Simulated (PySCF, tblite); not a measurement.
## A complex of alane and acetonitrile

A gas-phase complex of alane and acetonitrile; neutral, singlet. The structure comes from a short search (6 tight-binding starts) and was relaxed by PBE0-D3(BJ)/def2-SVPD; another way of binding may lie lower. No frequency run checks that it is a minimum.

Parts: 1 = alane ([AlH3]), atoms 1–4; 2 = acetonitrile (CC#N), atoms 5–10.

```xyz
10

Al    0.033    0.395    0.080
H    -0.707    1.815    0.130
H     1.636    0.394    0.104
H    -0.697   -0.792   -0.712
C    -0.746   -1.040    4.415
C    -0.506   -0.586    3.063
N    -0.316   -0.226    1.987
H     0.207   -1.108    4.956
H    -1.407   -0.331    4.932
H    -1.222   -2.030    4.394
```
Atom numbers follow the order of the file, from 1.

```tsv
contact	kind (by geometry)	distance (Å)	angle (°)
Al1···N7	bond	2.035	-
```

The parts are joined by the bond Al1–N7, so these are energies of forming such bonds; deforming the relaxed parts to their shape in the adduct costs 4.0 kcal/mol, which the interaction energies leave out.

Interaction energies are complex less parts, with the parts frozen as they stand in it; counterpoise-corrected, in kcal/mol (PySCF).

(1) How strongly do the parts interact, level by level?

(2) What holds them together? Decompose the wB97M-D3(BJ)/def2-TZVPD energy: frozen parts, their antisymmetrised product, then relaxation.

The parts were also relaxed and run alone, at the levels used for the complex: shieldings by PBE0/pcSseg-2.

(3) What does binding change?

Results:

(1) 
| level | interaction | superposition error removed |
| --- | --- | --- |
| wB97M-D3(BJ)/def2-TZVPD | -25.18 | -0.19 |
| PBE0-D3(BJ)/def2-TZVPD | -27.13 | -0.18 |

(2) electrostatic -44.0, Pauli repulsion +48.1, orbital relaxation -28.2, dispersion correction -1.3 kcal/mol, which sum to the value before the counterpoise correction; the Pauli term holds the exchange-correlation of the frozen density too. Of the attraction, 60 % is electrostatic, 38 % is orbital relaxation, 2 % is dispersion correction.

(3) 
```csv
property,alone,in the complex,change
shielding of Al1 (ppm),278.5,439.9,+161.4
shielding of N7 (ppm),-38.2,16.4,+54.5
```

Cost (inputs of 10 atoms): on one thread of Arm Neoverse V1, PBE0/pcSseg-2 NMR shielding in PySCF, 33 s. The hosts were shared with other jobs, which can slow a run.
